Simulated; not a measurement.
Consider the substitution at a C–C bond: `O=C(S)CO` + NH₃ → `NC(=O)S` + CH₃OH.

Gas-phase electronic energies from the program, PBE0-D4/def2-TZVP geometries. CCSD(T)/CBS is the MP2 limit (def2-TZVPP, def2-QZVPP) plus CCSD(T) − MP2 in def2-TZVPP, frozen cores. This one scheme is used for every species. Functionals use def2-TZVPP. One conformer a species, not always the lowest.

Q: Is it downhill or uphill in electronic energy at CCSD(T)/CBS, and by how much? (Estimate.)

A: Computed: Downhill: ΔE = -0.06 eV.

Q: What do these levels give: BLYP-D4, B97M-V, revPBE, r2SCAN, MP2/def2-TZVPP, SCS-MP2/def2-QZVPP? (An estimate is asked.)

A: the program gave: BLYP-D4 -0.14, B97M-V -0.10, revPBE -0.16, r2SCAN -0.13, MP2/def2-TZVPP -0.07, SCS-MP2/def2-QZVPP -0.10 eV.

Largest T1 diagnostic among the species: 0.015.

The D4 term adds +0.03 eV with B3LYP and +0.02 eV with PBE0; it sums over pairs of atoms, weighted by their polarisabilities, and B3LYP, whose exchange is more repulsive, gets the larger term. Leaving LDA and LC-ωPBE aside and taking each functional with its dispersion term where it has one, the values, not all of them listed here, spread over 0.07 eV, from BHLYP-D4 to B97M-V. LDA lies +0.04 eV from PBE without D4.

B3LYP here is the variant with VWN-RPA as its local correlation; programs differ in this.

Wall times of runs on species here (4 to 9 atoms): BLYP-D4/def2-TZVPP single point (4 runs), 0.46 to 2.5 s each; LC-wPBE/def2-TZVPP single point (3 runs), 0.75 to 2.9 s each; MP2/def2-QZVPP single point (2 runs), 11 to 22 s each; CCSD(T)/def2-QZVPP single point (2 runs), 10 to 87 s each. They ran on 2 threads of AMD EPYC 7R13 or Arm Neoverse V2 (where recorded). Some hosts were shared, and the program was a development build.
